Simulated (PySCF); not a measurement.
Dipole moment of molecules with a metal or metalloid centre, at PBE and at PBE0.

Values in D, from PySCF. Where two bases are given, the first is that of PBE. PBE0 is a level with its own limits.

```tsv
system	basis	PBE	PBE0	PBE − PBE0
Al(OMe)(SH)2 singlet	def2-TZVP	1.04	1.08	-0.04
Si(GeH3)2(OH)2 singlet	def2-TZVP	2.18	2.26	-0.09
C[SiH](C)O[Si](C)(C)O singlet	def2-SVP	0.78	0.84	-0.06
1,3,5-trisilacyclohexane singlet	def2-SVP	1.00	0.97	0.03
Se(Cl)(I) singlet	def2-TZVP	0.87	0.94	-0.07
Bi(F)3 singlet	def2-TZVP	4.89	5.25	-0.36
Ir(Cp)(C2H4)2 singlet	def2-SVP	1.42	1.42	-0.01
Si(F)4 singlet	def2-TZVP	0.00	0.00	0.00
In(GeH3)2(OMe) singlet	def2-TZVP	1.21	1.46	-0.26
Ge(OH)(NH2) singlet	def2-TZVP	2.65	2.67	-0.02
Ge(NH2)(SiH3) singlet	def2-TZVP	2.00	1.86	0.14
Al(OH)(NH2)2 singlet	def2-TZVP	0.01	0.02	-0.01
Ga(SMe)3 singlet	def2-TZVP	0.03	0.03	0.00
B(Br)(Et)2 singlet	def2-TZVP	1.35	1.45	-0.10
Al(Me)(SiH3)2 singlet	def2-TZVP	1.24	1.22	0.02
In2(mu-F)2(F)4 singlet	def2-TZVP	0.00	0.00	0.00
Be(Me)2 singlet	def2-TZVP	0.00	0.00	0.00
Ge(F)3(I) singlet	def2-TZVP	2.40	2.55	-0.15
B(H)(Br)2 singlet	def2-TZVP	0.21	0.34	-0.13
Ga(F)2(OH) singlet	def2-TZVP	2.02	2.06	-0.04
Sn(H)(Vi)(NH2)2 singlet	def2-TZVP	1.22	1.37	-0.15
[OH][Al]([OH])[SiH2][Si](F)(F)F singlet	def2-TZVP	4.32	4.49	-0.17
In(Cl)2(OH) singlet	def2-TZVP	1.54	1.54	0.00
Al(Cl)(Me)(Ph) singlet	def2-SVP	1.36	1.44	-0.09
```

The mean difference from PBE0 is -0.07 D (median -0.04) and the mean absolute one 0.08 D (median 0.05); PBE lies above in 3 and below in 21 of 24 cases. It is closest for Si(F)4 singlet (0.00), Be(Me)2 singlet (0.00), In2(mu-F)2(F)4 singlet (0.00) and furthest off for Bi(F)3 singlet (-0.36), In(GeH3)2(OMe) singlet (-0.26), [OH][Al]([OH])[SiH2][Si](F)(F)F singlet (-0.17).
